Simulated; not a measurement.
Input

```yaml
crystal:
  lattice:
    - [-1.9539839263, 1.9572226496, 1.5901134306]
    - [1.9572226496, -1.9539839263, 1.5901134306]
    - [1.9533191275, 1.9533191275, -1.5861875539]
  atoms:
    - { symbol: Pa, position: [0.0, 0.0, 0.0] }
hamiltonian:
  xc: blyp
  pseudopotentials:
    kind: paw_fr
    paw:
      Pa: "pseudopotentials/Pa.paw"
basis:
  ecutwfc: 420
  fft_grid_basis: typed
kpoints:
  mp_grid: { grid: [13, 13, 11], shift: [0, 0, 0] }
magnetization:
  noncollinear: true
  spin_orbit: true
scf:
  occupations: { method: fermi_dirac, width: 0.1 }
```

Terminal output

```
band count auto-derived: 32 (N_el = 13.0; filled up to band 13; 22 by the electrons, moments and atoms)
Engine: dft, x86_64-unknown-linux-gnu
Pseudopotentials: kind: paw_fr
Pseudopotential: Pa, paw_fr, valence charge 13, recommended cutoff 420 eV (normal) 
Functional definition: BLYP
  parameter beta = 0.0042
  parameter a = 0.04918
  parameter b = 0.132
  parameter c = 0.2533
  parameter d = 0.349
  exchange = b88_x(beta = beta)
  correlation = lyp_c(a = a, b = b, c = c, d = d)
non-collinear run that drives no moment, with spin-orbit: no starting moment large enough to seed its density (crystal.atoms[].spin), no starting occupations that ask for one, no magnetisation constraint and no magnetic field, so the semilocal B_xc is pinned to zero
Crystal: 1 atoms, lattice volume = 24.317 Å³
Basis set: ecut = 420 eV, 493 PW (Γ), exchange–correlation on 48×48×48 points (8 copies of the dense FFT grid, shifted against one another)
Bands: 32, of which v1, the nominal top of the filled ones, is band 13 counted from 1 (12 counted from 0)
Symmetry: 4 space group operations + 4 with time reversal
Magnetic group: BNS 12.59 (UNI 66), of the structure as read, at distance tolerance 2.9e-5 Å
k-points: 504 of 1859
Projection manifold: j_resolved (fully-relativistic pseudo-atomic orbitals)
Non-local potential: Pa, projectors of the file, l = 0: 3, l = 1: 4, l = 2: 4, l = 3: 6
PAW form: soft (Blöchl's): semilocal exchange-correlation on the pseudo side does not see the compensation charge
PAW frozen core: Pa, regenerated for the run's functional, and the local potential with it (the file was generated under x = pbe(κ = 0.804, μ = 0.2195149727645171), c = pbe(β = 0.06672455060314922))
PAW one-centre angular grid: Pa, 590 points (default); XC on 64 Gauss nodes
Initial density: superposition of atomic densities (chi_scale 0.1, normalization cell)
Initial wavefunctions: pseudopotential atomic-orbital guess
Functional: x = b88, c = lyp
SCF iter   1: F=—  HF=-13760.048351 eV  |F-HF|=—  |Δ(HF+E_count)|=         —  Δρ=7.10e-2  dr2=1.43e0  dr2_m=0.00e0 (ungated)  ethr=3.10e-3  |M|=0.00e0 ∫|m|=0.00e0 μB  |m|>n=0.0e0 m-floor=0.0e0 τ_xc=0.0e0  β_m=0.30  ⟨swp⟩=5.9  Hψ=42077  notcnv=0  defer=216
SCF iter   2: F=—  HF=-13759.796583 eV  |F-HF|=—  |Δ(HF+E_count)|=   2.52e-1  Δρ=4.50e-2  dr2=5.80e-1  dr2_m=0.00e0 (ungated)  ethr=3.10e-3  |M|=0.00e0 ∫|m|=0.00e0 μB  |m|>n=0.0e0 m-floor=0.0e0 τ_xc=0.0e0  β_m=0.54  ⟨swp⟩=2.0  Hψ=13396  notcnv=0  defer=1816
SCF iter   3: F=—  HF=-13759.626009 eV  |F-HF|=—  |Δ(HF+E_count)|=   1.71e-1  Δρ=1.14e-2  dr2=2.71e-2  dr2_m=0.00e0 (ungated)  ethr=3.10e-3  |M|=0.00e0 ∫|m|=0.00e0 μB  |m|>n=0.0e0 m-floor=0.0e0 τ_xc=0.0e0  β_m=0.75  ⟨swp⟩=2.6  Hψ=14133  notcnv=0  defer=1816
SCF iter   4: F=—  HF=-13759.633398 eV  |F-HF|=—  |Δ(HF+E_count)|=   7.39e-3  Δρ=4.02e-3  dr2=4.38e-3  dr2_m=0.00e0 (ungated)  ethr=2.08e-4  |M|=0.00e0 ∫|m|=0.00e0 μB  |m|>n=0.0e0 m-floor=0.0e0 τ_xc=0.0e0  β_m=0.70  ⟨swp⟩=2.2  Hψ=14862  notcnv=0  defer=1664
SCF iter   5: F=—  HF=-13759.632336 eV  |F-HF|=—  |Δ(HF+E_count)|=   1.06e-3  Δρ=9.59e-4  dr2=2.35e-4  dr2_m=0.00e0 (ungated)  ethr=3.37e-5  |M|=0.00e0 ∫|m|=0.00e0 μB  |m|>n=0.0e0 m-floor=0.0e0 τ_xc=0.0e0  β_m=0.70  ⟨swp⟩=1.9  Hψ=9423  notcnv=0  defer=1652
SCF iter   6: F=—  HF=-13759.632292 eV  |F-HF|=—  |Δ(HF+E_count)|=   4.35e-5  Δρ=1.53e-4  dr2=4.44e-6  dr2_m=0.00e0 (ungated)  ethr=1.80e-6  |M|=0.00e0 ∫|m|=0.00e0 μB  |m|>n=0.0e0 m-floor=0.0e0 τ_xc=0.0e0  β_m=0.72  ⟨swp⟩=2.7  Hψ=11356  notcnv=0  defer=1652
SCF iter   7: F=—  HF=-13759.632293 eV  |F-HF|=—  |Δ(HF+E_count)|=   1.25e-6  Δρ=5.72e-5  dr2=7.39e-7  dr2_m=0.00e0 (ungated)  ethr=3.41e-8  |M|=0.00e0 ∫|m|=0.00e0 μB  |m|>n=0.0e0 m-floor=0.0e0 τ_xc=0.0e0  β_m=0.73  ⟨swp⟩=2.6  Hψ=11236  notcnv=0  defer=1652
SCF iter   8: F=—  HF=-13759.632293 eV  |F-HF|=—  |Δ(HF+E_count)|=   4.06e-8  Δρ=2.17e-5  dr2=1.10e-7  dr2_m=0.00e0 (ungated)  ethr=5.69e-9  |M|=0.00e0 ∫|m|=0.00e0 μB  |m|>n=0.0e0 m-floor=0.0e0 τ_xc=0.0e0  β_m=0.79  ⟨swp⟩=1.5  Hψ=7863  notcnv=0  defer=1652
SCF iter   9: F=-13759.632293 eV  HF=-13759.632293 eV  |F-HF|=1.73e-9  |Δ(HF+E_count)|=   1.32e-8  Δρ=3.48e-6  dr2=2.75e-9  dr2_m=0.00e0 (ungated)  ethr=7.69e-10  |M|=0.00e0 ∫|m|=0.00e0 μB  |m|>n=0.0e0 m-floor=0.0e0 τ_xc=0.0e0  ⟨swp⟩=2.0  Hψ=13426  notcnv=0
SCF 1 converged in 9 iterations: F = -13759.632293 eV  dr2 = 2.75e-9
SCF converged after 9 iterations
Magnetization: |M| = 0.0000 μB,  M = (+0.0000, +0.0000, +0.0000) μB
Absolute magnetization: 0.0000 μB (∫|m|)
  site 0: m = (+0.0000, +0.0000, +0.0000) μB, |m| = 0.0000 μB  (R = 1.31 Å)
Free energy (F): -13759.632293 eV
Harris-Foulkes:  -13759.632293 eV  (|F-HF|=1.73e-9)
Internal energy: -13759.552710 eV  (E = F + TS)
E sigma→0 (E₀):  -13759.592502 eV
Entropy (-TS):   -0.079583 eV (-79.583 meV/atom)
Fermi energy:    21.244710 eV
--- Per-component energies (eV) ---
  E_band       = 72.453264
  E_kinetic    = 253.219163
  E_local      = -278.037255  (includes V_loc(G=0)·N_el)
  E_nonlocal   = 189.583650
  E_hartree    = 92.637768
  E_xc         = -231.794348
  E_vxc        = -174.679223  (∫ρ·V_xc dr)
  E_paw        = -12574.337842  (= ΣΔE_a)
  E_vpaw       = -102.909499  (= ΣTr[D̂ρ^β])
  E_aug_tail   = 0.000003  (compensation charges beyond the density's cutoff)
  E_ewald      = -1210.926045
  E_core_change = 0.102195  (= ΣΔE_core)
  E_smearing   = -0.079583  (= −TS)
  E_closure    = 0.000000  (closes the sum)
  Σ components = -13759.632293   (vs F -13759.632293, Δ=0.00e0)
```

The run behind this took 8.7 s of wall time on 4 threads (processor not recorded). The program was a development build.
